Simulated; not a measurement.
Born–Oppenheimer molecular dynamics of CH5Al (7 atoms, charge 0, multiplicity 1). It starts at the highest image of a converged band. Of that band: Neighbouring images differ by up to 1.6 eV, so the band resolves the path poorly. A vibrational analysis at the climbing image gives one clearly imaginary mode, 1199i cm⁻¹: a first-order saddle point.

These are results of RKS r2SCAN-D4/def2-SVP, not measurements.

```yaml
ensemble: NVE (velocity Verlet)
time_step: 0.5 fs
steps_asked: 200
starting_velocities_drawn_for: 100 K
seed: 10627
```

First frame:

```xyz
7
Properties=species:S:1:pos:R:3
Al 0.078 0.917 1.306
C 0.097 -0.349 -0.577
H 1.216 0.682 0.231
H -1.438 0.522 1.557
H 0.948 -0.452 -1.264
H -0.117 -1.333 -0.120
H -0.783 0.012 -1.134
```

What does the run give?

The run went to its last step.

```
steps done                                               : 200
time covered                                             : 100 fs
mean temperature over the second half                    : 2182 K
spread of the potential energy over the second half      : 23.1 meV per atom
mean potential energy of the second half above the start : -192.6 meV per atom
```

The conserved energy stayed within 1.5 meV per atom of its start (net change -0.24 meV per atom), so the integration is sound. The system heated up, since it started high on the potential surface and ran downhill. A run of 0.1 ps of so small a system gives no equilibrium averages. The orbitals stay closed-shell, which can raise the energy where a bond breaks towards radicals; this wasn't checked here.

What happens to the structure?

The step under study would form C2–H3 and break Al1–C2, Al1–H3. These pairs go: C2–H3 1.72 → 1.06 Å, Al1–C2 2.27 → 5.38 Å, Al1–H3 1.58 → 6.39 Å. In the last frame they stand as after the step (other bonds may differ from the relaxed reactants and products). It ends as AlH + CH4. Pairs count as bonded within 1.25 times the sum of covalent radii (0.12 Å more for H–H). This is one draw of velocities; another would differ in detail.

How do temperature and energy run in time?


```json
{"time (fs)": "0.0", "T (K)": "100", "potential energy less start (eV)": "0.000", "conserved less start (meV/atom)": "0.00"}
{"time (fs)": "8.0", "T (K)": "86", "potential energy less start (eV)": "0.009", "conserved less start (meV/atom)": "0.06"}
{"time (fs)": "16.0", "T (K)": "1102", "potential energy less start (eV)": "-0.655", "conserved less start (meV/atom)": "-0.98"}
{"time (fs)": "24.0", "T (K)": "1053", "potential energy less start (eV)": "-0.615", "conserved less start (meV/atom)": "0.14"}
{"time (fs)": "32.0", "T (K)": "1963", "potential energy less start (eV)": "-1.210", "conserved less start (meV/atom)": "-0.90"}
{"time (fs)": "40.0", "T (K)": "2536", "potential energy less start (eV)": "-1.582", "conserved less start (meV/atom)": "-1.17"}
{"time (fs)": "48.0", "T (K)": "1793", "potential energy less start (eV)": "-1.092", "conserved less start (meV/atom)": "0.24"}
{"time (fs)": "56.0", "T (K)": "2585", "potential energy less start (eV)": "-1.612", "conserved less start (meV/atom)": "-0.87"}
{"time (fs)": "64.0", "T (K)": "2166", "potential energy less start (eV)": "-1.337", "conserved less start (meV/atom)": "-0.30"}
{"time (fs)": "72.0", "T (K)": "1990", "potential energy less start (eV)": "-1.221", "conserved less start (meV/atom)": "0.15"}
{"time (fs)": "80.0", "T (K)": "2234", "potential energy less start (eV)": "-1.382", "conserved less start (meV/atom)": "-0.37"}
{"time (fs)": "88.0", "T (K)": "2052", "potential energy less start (eV)": "-1.263", "conserved less start (meV/atom)": "-0.15"}
{"time (fs)": "96.0", "T (K)": "2417", "potential energy less start (eV)": "-1.503", "conserved less start (meV/atom)": "-0.77"}
```

The run took 6.4 min on 1 thread of Arm Neoverse V1, on a shared host, peak memory 0.1 GiB.
